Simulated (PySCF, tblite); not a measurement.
# Complex of ammonia and dimethyl sulfide

A gas-phase complex of ammonia and dimethyl sulfide; neutral, singlet. The structure comes from a short search (6 tight-binding starts) and was relaxed by PBE0-D3(BJ)/def2-SVPD; another way of binding may lie lower. No frequency run checks that it is a minimum.

```
part              name  SMILES  atoms  charge  multiplicity
   1           ammonia       N    1–4       0             1
   2  dimethyl sulfide     CSC   5–13       0             1
```

```
atom  part   x (Å)   y (Å)   z (Å)
  N1     1  -0.192  -0.122   0.161
  H2     1  -0.452   0.745   0.633
  H3     1   0.683   0.050  -0.326
  H4     1  -0.895  -0.298  -0.552
  C5     2  -2.382   0.392   2.813
  S6     2  -1.194   1.751   2.865
  C7     2   0.238   0.847   3.490
  H8     2  -3.320   0.789   2.404
  H9     2  -2.574  -0.002   3.821
 H10     2  -2.012  -0.414   2.163
 H11     2   0.042   0.449   4.496
 H12     2   0.502   0.028   2.807
 H13     2   1.074   1.556   3.549
```

Contacts between parts, classed by geometry: H2···S6 2.558 Å (hydrogen bond, 144°).

Interaction energies are complex less parts, with the parts frozen as they stand in it; counterpoise-corrected, in kcal/mol (PySCF).

Question: How strongly do the parts interact, level by level?

Answer: 
```
                  level  interaction  superposition error removed
wB97M-D3(BJ)/def2-TZVPD        -3.80                        -0.17
 PBE0-D3(BJ)/def2-TZVPD        -3.95                        -0.15
      RI-MP2/def2-TZVPD        -3.24                        -0.87
```

Question: What holds them together? Decompose the wB97M-D3(BJ)/def2-TZVPD energy: frozen parts, their antisymmetrised product, then relaxation.

Answer: electrostatic -5.8, Pauli repulsion +5.9, orbital relaxation -2.3, dispersion correction -1.9 kcal/mol, which sum to the value before the counterpoise correction; the Pauli term holds the exchange-correlation of the frozen density too. Of the attraction, 58 % is electrostatic, 23 % is orbital relaxation, 19 % is dispersion correction.

The parts were also relaxed and run alone, at the levels used for the complex: shieldings by PBE0/pcSseg-2; core levels by delta-SCF with SCAN, pcX-2 on the ionised atom and pcseg-1 elsewhere, spin-free X2C (2p3/2 is the spin-free 2p value less a third of a first-order spin-orbit splitting).

Question: How do these values change when the complex forms?

Answer: 
```
                property   alone  in the complex  change
          N1–H2 bond (Å)   1.016           1.021  +0.006
   shielding of H2 (ppm)   31.49           29.11   -2.37
   shielding of S6 (ppm)   577.0           575.1    -1.9
   shielding of N1 (ppm)   262.5           261.1    -1.4
   N1 1s core level (eV)  405.54          404.99   -0.56
   C5 1s core level (eV)  291.27          291.11   -0.17
S6 2p3/2 core level (eV)  169.14          169.10   -0.05
```

Time and hardware: 6 timed runs behind this (inputs of 13 atoms) took 11 to 89 s of wall time each (median 33 s), on one thread of Arm Neoverse V2. Of these: PBE0/pcSseg-2 NMR shielding in PySCF, 51 s. The hosts were shared with other jobs.
